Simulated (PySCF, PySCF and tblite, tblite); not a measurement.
# C4H8O: conformers and averaged spectra, part 2 of 4

PySCF and tblite. Atoms count from 0. The steps go on from the part before.

## (7) Shieldings, conformer 4: PBE0/pcSseg-1 in chloroform

Job settings and geometry (Å):

```
{"job": {"xc": "PBE0", "basis": "pcSseg-1", "solvent": "chloroform", "kind": "nmr", "pop": false}, "charge": 0, "multiplicity": 1}
O      2.123505    -0.457147    -0.525168
C      1.156279     0.421931     0.012730
C     -0.196239     0.042482    -0.537895
C     -1.049757    -0.952143     0.187898
C     -1.438070     0.494169     0.167320
H      2.990142    -0.223854    -0.177734
H      1.142646     0.356375     1.110436
H      1.391577     1.461499    -0.267613
H     -0.210485     0.013806    -1.619469
H     -1.629745    -1.650837    -0.394377
H     -0.673670    -1.364999     1.111260
H     -1.324449     1.065442     1.076409
H     -2.286122     0.793762    -0.428876
```

The log of the run:

```text
coarse grid: 10392 points
cycle   1  E = -232.0155144258  dE =  6.480e-01  |g| = 6.179e-01  |ddm| = 3.022e+00
cycle   2  E = -231.9690740960  dE =  4.644e-02  |g| = 8.147e-01  |ddm| = 1.055e+00
cycle   3  E = -232.0891694765  dE = -1.201e-01  |g| = 5.203e-02  |ddm| = 6.360e-01
cycle   4  E = -232.0895733261  dE = -4.038e-04  |g| = 2.622e-02  |ddm| = 5.112e-02
cycle   5  E = -232.0897322067  dE = -1.589e-04  |g| = 3.969e-03  |ddm| = 2.352e-02
cycle   6  E = -232.0897354182  dE = -3.211e-06  |g| = 1.041e-03  |ddm| = 3.655e-03
final grid: 99016 points
cycle   7  E = -232.1297598159  dE = -3.045e-05  |g| = 9.445e-03  |ddm| = 2.499e-02
cycle   8  E = -232.1297472585  dE =  1.256e-05  |g| = 1.247e-02  |ddm| = 1.624e-02
cycle   9  E = -232.1297792545  dE = -3.200e-05  |g| = 8.084e-04  |ddm| = 9.009e-03
cycle  10  E = -232.1297793811  dE = -1.265e-07  |g| = 1.712e-04  |ddm| = 6.830e-04
cycle  11  E = -232.1297793866  dE = -5.558e-09  |g| = 3.801e-05  |ddm| = 1.751e-04
cycle  12  E = -232.1297793869  dE = -2.742e-10  |g| = 1.336e-05  |ddm| = 3.522e-05
converged SCF energy = -232.1297793869

GIAO shielding tensors (ppm)
atom      isotropic    diamagn.    paramagn.     s11        s22        s33       span
  0 O      309.554     386.922     -77.368    262.533    282.833    383.296    120.763
  1 C      113.560     241.794    -128.234     87.985    104.991    147.702     59.717
  2 C      171.835     248.667     -76.833    138.900    160.188    216.417     77.517
  3 C      179.964     251.479     -71.515    147.877    175.972    216.043     68.167
  4 C      185.939     252.394     -66.456    160.271    179.517    218.028     57.757
  5 H       30.570      29.728       0.842     20.704     26.074     44.933     24.230
  6 H       28.662      30.337      -1.675     23.627     30.164     32.195      8.568
  7 H       27.015      29.224      -2.209     21.279     28.259     31.508     10.229
  8 H       30.635      31.003      -0.368     24.344     28.152     39.408     15.064
  9 H       31.083      30.319       0.764     25.414     26.628     41.206     15.792
 10 H       31.415      31.045       0.370     26.116     27.959     40.171     14.055
 11 H       31.655      31.153       0.501     25.724     28.531     40.709     14.985
 12 H       31.231      30.299       0.932     25.420     26.719     41.553     16.133
```

Wall time 11 s (1 thread of Intel Xeon Platinum 8259CL at 2.50GHz, shared host); peak memory 0.64 GiB.

Key values: HOMO -7.61 eV, LUMO 1.74 eV; dipole 1.84 D.

## (8) Couplings, conformer 1: B3LYP/6-31G*+pcJ-1

Job settings and geometry (Å):

```
{"job": {"xc": "B3LYP", "basis": {"default": "6-31G*", "H": "pcJ-1"}, "nuclei": ["H", "F", "P", "Si", "B"], "kind": "j"}, "charge": 0, "multiplicity": 1}
O      2.269725     0.317119     0.052931
C      1.180680    -0.574591    -0.035918
C      0.029591     0.001150    -0.828982
C     -1.359198    -0.518010    -0.617386
C     -0.992156     0.851068    -0.132236
H      1.946678     1.156197     0.401042
H      1.577498    -1.466883    -0.528110
H      0.834015    -0.857172     0.969754
H      0.308922     0.287573    -1.835764
H     -2.010907    -0.605360    -1.472772
H     -1.501091    -1.295983     0.117365
H     -0.893072     0.997783     0.933652
H     -1.395074     1.707594    -0.650762
```

The log of the run:

```text
coarse grid: 10392 points
cycle   1  E = -232.3726304622  dE =  6.396e-01  |g| = 6.921e-01  |ddm| = 2.915e+00
cycle   2  E = -232.2870442929  dE =  8.559e-02  |g| = 9.727e-01  |ddm| = 1.414e+00
cycle   3  E = -232.4710096761  dE = -1.840e-01  |g| = 8.102e-02  |ddm| = 8.862e-01
cycle   4  E = -232.4722052753  dE = -1.196e-03  |g| = 3.615e-02  |ddm| = 9.973e-02
cycle   5  E = -232.4725204697  dE = -3.152e-04  |g| = 4.913e-03  |ddm| = 3.741e-02
cycle   6  E = -232.4725254115  dE = -4.942e-06  |g| = 1.601e-03  |ddm| = 5.698e-03
final grid: 99016 points
cycle   7  E = -232.4310821092  dE = -3.613e-05  |g| = 6.038e-03  |ddm| = 1.828e-02
cycle   8  E = -232.4310766389  dE =  5.470e-06  |g| = 7.666e-03  |ddm| = 1.263e-02
cycle   9  E = -232.4310916493  dE = -1.501e-05  |g| = 6.362e-04  |ddm| = 7.370e-03
cycle  10  E = -232.4310917177  dE = -6.840e-08  |g| = 2.423e-04  |ddm| = 6.831e-04
cycle  11  E = -232.4310917283  dE = -1.058e-08  |g| = 3.805e-05  |ddm| = 1.935e-04
cycle  12  E = -232.4310917285  dE = -2.690e-10  |g| = 1.460e-05  |ddm| = 3.581e-05
converged SCF energy = -232.4310917285

Indirect spin-spin couplings (Hz)
  i      j    bonds     total        FC       PSO       DSO        SD
  5 H    6 H    3     15.785    17.176     3.218    -4.609         -
  5 H    7 H    3      0.581     0.867     0.867    -1.154         -
  5 H    8 H    4     -0.312    -0.162     0.334    -0.484         -
  5 H    9 H    5     -0.466    -0.091     0.924    -1.299         -
  5 H   10 H    5     -0.201     0.087     0.700    -0.987         -
  5 H   11 H    5      0.533     0.040    -1.064     1.557         -
  5 H   12 H    5      0.217     0.180    -0.146     0.183         -
  6 H    7 H    2    -11.705   -11.303     1.654    -2.056         -
  6 H    8 H    3      3.448     3.532     0.331    -0.415         -
  6 H    9 H    4     -0.591    -0.260     0.702    -1.033         -
  6 H   10 H    4     -0.232    -0.198     0.098    -0.132         -
  6 H   11 H    4     -1.027    -0.499     1.093    -1.621         -
  6 H   12 H    4      0.878     1.447     1.306    -1.876         -
  7 H    8 H    3      9.527    10.491     1.877    -2.841         -
  7 H    9 H    4     -0.794    -0.324     1.146    -1.616         -
  7 H   10 H    4      0.212    -0.315    -1.003     1.531         -
  7 H   12 H    4     -0.792    -0.295     1.156    -1.652         -
  8 H    9 H    3      9.539     9.552     0.279    -0.292         -
  8 H   10 H    3      4.582     5.450     1.909    -2.776         -
  8 H   11 H    3      4.406     5.261     1.904    -2.759         -
  8 H   12 H    3      8.559     8.559     0.270    -0.270         -
  9 H   10 H    2     -6.667    -6.027     2.393    -3.033         -
  9 H   11 H    3      5.072     5.949     1.940    -2.817         -
  9 H   12 H    3      9.639     9.712     0.429    -0.502         -
 10 H   11 H    3     10.406    10.430     0.303    -0.327         -
 10 H   12 H    3      5.174     6.058     1.947    -2.832         -
 11 H   12 H    2     -6.424    -5.815     2.354    -2.963         -
```

Wall time 12 s (1 thread of Intel Xeon Platinum 8259CL at 2.50GHz, shared host); peak memory 0.73 GiB.

This run: HOMO -7.08 eV, LUMO 1.32 eV; dipole 1.67 D.

## (9) Couplings, conformer 2: B3LYP/6-31G*+pcJ-1

Job settings and geometry (Å):

```
{"job": {"xc": "B3LYP", "basis": {"default": "6-31G*", "H": "pcJ-1"}, "nuclei": ["H", "F", "P", "Si", "B"], "kind": "j"}, "charge": 0, "multiplicity": 1}
O      2.086960    -0.848840     0.307823
C      1.180460     0.212299     0.513426
C      0.009291     0.180722    -0.442139
C     -1.131507    -0.759129    -0.189415
C     -1.322457     0.714561    -0.008093
H      2.356211    -0.851142    -0.617278
H      0.833508     0.099353     1.542886
H      1.703325     1.178704     0.426852
H      0.292266     0.343868    -1.477172
H     -1.599502    -1.239979    -1.034770
H     -1.083855    -1.378721     0.692450
H     -1.409352     1.097691     0.997100
H     -1.919736     1.251100    -0.729398
```

The log of the run:

```text
coarse grid: 10392 points
cycle   1  E = -232.3684529403  dE =  6.425e-01  |g| = 6.987e-01  |ddm| = 2.913e+00
cycle   2  E = -232.2799961596  dE =  8.846e-02  |g| = 9.838e-01  |ddm| = 1.406e+00
cycle   3  E = -232.4689453887  dE = -1.889e-01  |g| = 7.750e-02  |ddm| = 8.796e-01
cycle   4  E = -232.4700057051  dE = -1.060e-03  |g| = 3.680e-02  |ddm| = 9.655e-02
cycle   5  E = -232.4703321165  dE = -3.264e-04  |g| = 4.717e-03  |ddm| = 3.802e-02
cycle   6  E = -232.4703367209  dE = -4.604e-06  |g| = 1.494e-03  |ddm| = 5.414e-03
final grid: 99016 points
cycle   7  E = -232.4289849397  dE = -3.534e-05  |g| = 6.276e-03  |ddm| = 1.915e-02
cycle   8  E = -232.4289792421  dE =  5.698e-06  |g| = 7.888e-03  |ddm| = 1.311e-02
cycle   9  E = -232.4289952717  dE = -1.603e-05  |g| = 5.943e-04  |ddm| = 7.620e-03
cycle  10  E = -232.4289953303  dE = -5.867e-08  |g| = 2.443e-04  |ddm| = 6.408e-04
cycle  11  E = -232.4289953412  dE = -1.087e-08  |g| = 4.014e-05  |ddm| = 1.981e-04
cycle  12  E = -232.4289953415  dE = -3.058e-10  |g| = 1.396e-05  |ddm| = 3.891e-05
converged SCF energy = -232.4289953415

Indirect spin-spin couplings (Hz)
  i      j    bonds     total        FC       PSO       DSO        SD
  5 H    6 H    3     15.392    16.779     3.195    -4.582         -
  5 H    7 H    3      0.301     0.616     0.979    -1.294         -
  5 H    8 H    4      0.451    -0.069    -1.033     1.552         -
  5 H    9 H    5     -0.157     0.020     0.331    -0.508         -
  5 H   10 H    5     -0.294     0.056     0.695    -1.044         -
  5 H   11 H    5     -0.457     0.014     1.046    -1.517         -
  5 H   12 H    5     -0.411    -0.080     0.784    -1.115         -
  6 H    7 H    2    -11.925   -11.523     1.652    -2.053         -
  6 H    8 H    3     10.059    11.038     1.867    -2.846         -
  6 H    9 H    4     -0.807    -0.304     1.168    -1.671         -
  6 H   11 H    4      0.257    -0.286    -1.040     1.583         -
  6 H   12 H    4     -0.750    -0.284     1.129    -1.594         -
  7 H    8 H    3      3.980     4.046     0.265    -0.331         -
  7 H    9 H    4      0.838     1.391     1.297    -1.851         -
  7 H   10 H    4     -0.886    -0.363     1.110    -1.634         -
  7 H   12 H    4     -0.571    -0.247     0.692    -1.017         -
  8 H    9 H    3      8.528     8.516     0.254    -0.243         -
  8 H   10 H    3      4.304     5.163     1.894    -2.753         -
  8 H   11 H    3      4.200     5.060     1.906    -2.766         -
  8 H   12 H    3      9.331     9.326     0.263    -0.258         -
  9 H   10 H    2     -6.722    -6.091     2.357    -2.988         -
  9 H   11 H    3      5.357     6.246     1.949    -2.838         -
  9 H   12 H    3      9.687     9.762     0.429    -0.503         -
 10 H   11 H    3     10.268    10.302     0.321    -0.355         -
 10 H   12 H    3      5.440     6.324     1.953    -2.837         -
 11 H   12 H    2     -6.661    -6.023     2.390    -3.028         -
```

It took 12 s on 1 thread of Intel Xeon Platinum 8259CL at 2.50GHz, shared host; peak memory 0.73 GiB.

In short: HOMO -7.06 eV, LUMO 1.19 eV; dipole 1.65 D.

## (10) Couplings, conformer 3: B3LYP/6-31G*+pcJ-1

Job settings and geometry (Å):

```
{"job": {"xc": "B3LYP", "basis": {"default": "6-31G*", "H": "pcJ-1"}, "nuclei": ["H", "F", "P", "Si", "B"], "kind": "j"}, "charge": 0, "multiplicity": 1}
O      1.643866     0.923934     0.482051
C      1.266569     0.107937    -0.596886
C     -0.195104    -0.307115    -0.590060
C     -0.876318    -0.731523     0.676618
C     -1.226989     0.578574     0.036269
H      1.461816     0.452534     1.302610
H      1.469309     0.701992    -1.492816
H      1.897885    -0.795065    -0.635481
H     -0.469219    -0.835638    -1.494810
H     -1.590828    -1.539008     0.623712
H     -0.321753    -0.718373     1.604226
H     -0.876499     1.482078     0.511948
H     -2.187122     0.680161    -0.445108
```

The log of the run:

```text
coarse grid: 10392 points
cycle   1  E = -232.3703991473  dE =  6.461e-01  |g| = 6.884e-01  |ddm| = 2.917e+00
cycle   2  E = -232.2751965890  dE =  9.520e-02  |g| = 9.911e-01  |ddm| = 1.440e+00
cycle   3  E = -232.4685470226  dE = -1.934e-01  |g| = 8.144e-02  |ddm| = 9.262e-01
cycle   4  E = -232.4697477328  dE = -1.201e-03  |g| = 3.627e-02  |ddm| = 9.949e-02
cycle   5  E = -232.4700612560  dE = -3.135e-04  |g| = 6.260e-03  |ddm| = 3.836e-02
cycle   6  E = -232.4700697997  dE = -8.544e-06  |g| = 1.343e-03  |ddm| = 7.465e-03
final grid: 99016 points
cycle   7  E = -232.4291514834  dE = -4.011e-05  |g| = 6.187e-03  |ddm| = 2.151e-02
cycle   8  E = -232.4291465132  dE =  4.970e-06  |g| = 7.645e-03  |ddm| = 1.274e-02
cycle   9  E = -232.4291615823  dE = -1.507e-05  |g| = 5.548e-04  |ddm| = 7.343e-03
cycle  10  E = -232.4291616291  dE = -4.673e-08  |g| = 2.779e-04  |ddm| = 6.537e-04
cycle  11  E = -232.4291616436  dE = -1.449e-08  |g| = 4.379e-05  |ddm| = 2.432e-04
cycle  12  E = -232.4291616439  dE = -3.434e-10  |g| = 1.522e-05  |ddm| = 4.344e-05
converged SCF energy = -232.4291616439

Indirect spin-spin couplings (Hz)
  i      j    bonds     total        FC       PSO       DSO        SD
  5 H    6 H    3     16.286    17.673     3.203    -4.590         -
  5 H    7 H    3      1.204     1.453     0.758    -1.007         -
  5 H    8 H    4     -1.226    -0.553     1.362    -2.034         -
  5 H    9 H    5     -0.414    -0.166     0.582    -0.829         -
  5 H   10 H    5      0.739    -0.493    -2.695     3.927         -
  5 H   11 H    5      0.332     0.062    -0.639     0.909         -
  5 H   12 H    5     -0.455    -0.001     1.067    -1.520         -
  6 H    7 H    2    -11.881   -11.484     1.730    -2.128         -
  6 H    8 H    3      2.743     2.735     0.225    -0.217         -
  6 H    9 H    4     -0.545    -0.008     1.280    -1.817         -
  6 H   10 H    4     -1.504    -0.901     1.206    -1.809         -
  6 H   11 H    4     -0.357    -0.221     0.227    -0.363         -
  6 H   12 H    4     -0.507    -0.173     0.693    -1.027         -
  7 H    8 H    3      1.092     1.149     0.342    -0.399         -
  7 H    9 H    4     -0.514    -0.187     0.678    -1.005         -
  7 H   10 H    4     -0.190    -0.121     0.090    -0.158         -
  7 H   11 H    4     -1.514    -0.938     1.188    -1.764         -
  7 H   12 H    4     -0.305     0.240     1.313    -1.858         -
  8 H    9 H    3      9.598     9.599     0.265    -0.265         -
  8 H   10 H    3      4.957     5.809     1.890    -2.743         -
  8 H   11 H    3      5.126     5.993     1.894    -2.761         -
  8 H   12 H    3      9.493     9.525     0.304    -0.336         -
  9 H   10 H    2     -7.202    -6.655     2.310    -2.857         -
  9 H   11 H    3      5.901     6.765     1.931    -2.795         -
  9 H   12 H    3     10.087    10.158     0.425    -0.496         -
 10 H   11 H    3     10.567    10.562     0.243    -0.238         -
 10 H   12 H    3      5.057     5.913     1.898    -2.754         -
 11 H   12 H    2     -6.733    -6.116     2.325    -2.941         -
```

It took 12 s on 1 thread of Intel Xeon Platinum 8259CL at 2.50GHz, shared host; peak memory 0.73 GiB.

In short: HOMO -7.21 eV, LUMO 1.04 eV; dipole 1.51 D.

## (11) Couplings, conformer 4: B3LYP/6-31G*+pcJ-1

Job settings and geometry (Å):

```
{"job": {"xc": "B3LYP", "basis": {"default": "6-31G*", "H": "pcJ-1"}, "nuclei": ["H", "F", "P", "Si", "B"], "kind": "j"}, "charge": 0, "multiplicity": 1}
O      2.123505    -0.457147    -0.525168
C      1.156279     0.421931     0.012730
C     -0.196239     0.042482    -0.537895
C     -1.049757    -0.952143     0.187898
C     -1.438070     0.494169     0.167320
H      2.990142    -0.223854    -0.177734
H      1.142646     0.356375     1.110436
H      1.391577     1.461499    -0.267613
H     -0.210485     0.013806    -1.619469
H     -1.629745    -1.650837    -0.394377
H     -0.673670    -1.364999     1.111260
H     -1.324449     1.065442     1.076409
H     -2.286122     0.793762    -0.428876
```

The log of the run:

```text
coarse grid: 10392 points
cycle   1  E = -232.3652614634  dE =  6.447e-01  |g| = 7.069e-01  |ddm| = 2.911e+00
cycle   2  E = -232.2677029271  dE =  9.756e-02  |g| = 1.009e+00  |ddm| = 1.485e+00
cycle   3  E = -232.4685985210  dE = -2.009e-01  |g| = 7.090e-02  |ddm| = 9.307e-01
cycle   4  E = -232.4694391695  dE = -8.406e-04  |g| = 3.597e-02  |ddm| = 8.603e-02
cycle   5  E = -232.4697508582  dE = -3.117e-04  |g| = 4.522e-03  |ddm| = 3.527e-02
cycle   6  E = -232.4697550947  dE = -4.236e-06  |g| = 1.429e-03  |ddm| = 5.065e-03
final grid: 99016 points
cycle   7  E = -232.4280329322  dE = -3.488e-05  |g| = 6.406e-03  |ddm| = 1.933e-02
cycle   8  E = -232.4280273311  dE =  5.601e-06  |g| = 7.970e-03  |ddm| = 1.333e-02
cycle   9  E = -232.4280438137  dE = -1.648e-05  |g| = 4.524e-04  |ddm| = 7.547e-03
cycle  10  E = -232.4280438458  dE = -3.201e-08  |g| = 2.373e-04  |ddm| = 5.444e-04
cycle  11  E = -232.4280438565  dE = -1.070e-08  |g| = 4.054e-05  |ddm| = 1.911e-04
cycle  12  E = -232.4280438567  dE = -2.881e-10  |g| = 1.449e-05  |ddm| = 3.807e-05
converged SCF energy = -232.4280438567

Indirect spin-spin couplings (Hz)
  i      j    bonds     total        FC       PSO       DSO        SD
  5 H    6 H    3      1.403     1.575     0.731    -0.902         -
  5 H    7 H    3      1.081     1.276     0.789    -0.984         -
  5 H    8 H    4     -1.081    -0.283     1.761    -2.558         -
  5 H    9 H    5     -0.539     0.005     1.194    -1.738         -
  5 H   11 H    5     -0.513    -0.145     0.877    -1.244         -
  5 H   12 H    5     -0.162     0.335     1.181    -1.678         -
  6 H    7 H    2     -8.070    -7.696     1.638    -2.013         -
  6 H    8 H    3      9.412    10.380     1.886    -2.854         -
  6 H    9 H    4     -0.732    -0.241     1.123    -1.614         -
  6 H   11 H    4      0.237    -0.246    -0.912     1.396         -
  6 H   12 H    4     -0.819    -0.336     1.167    -1.650         -
  7 H    8 H    3      2.799     2.932     0.394    -0.527         -
  7 H    9 H    4      0.788     1.351     1.315    -1.878         -
  7 H   10 H    4     -0.979    -0.485     1.056    -1.550         -
  7 H   11 H    4     -0.185    -0.218    -0.043     0.075         -
  7 H   12 H    4     -0.555    -0.237     0.656    -0.974         -
  8 H    9 H    3      8.700     8.688     0.260    -0.249         -
  8 H   10 H    3      4.279     5.135     1.897    -2.753         -
  8 H   11 H    3      4.727     5.587     1.917    -2.776         -
  8 H   12 H    3      9.688     9.694     0.294    -0.300         -
  9 H   10 H    2     -6.792    -6.169     2.364    -2.987         -
  9 H   11 H    3      5.374     6.260     1.955    -2.841         -
  9 H   12 H    3      9.672     9.743     0.436    -0.508         -
 10 H   11 H    3     10.279    10.312     0.326    -0.359         -
 10 H   12 H    3      5.371     6.251     1.954    -2.834         -
 11 H   12 H    2     -6.680    -6.050     2.393    -3.023         -
```

Wall time 12 s (1 thread of Intel Xeon Platinum 8259CL at 2.50GHz, shared host); peak memory 0.73 GiB.

This run: HOMO -7.05 eV, LUMO 1.23 eV; dipole 1.40 D.

[end of part 2 of 4]
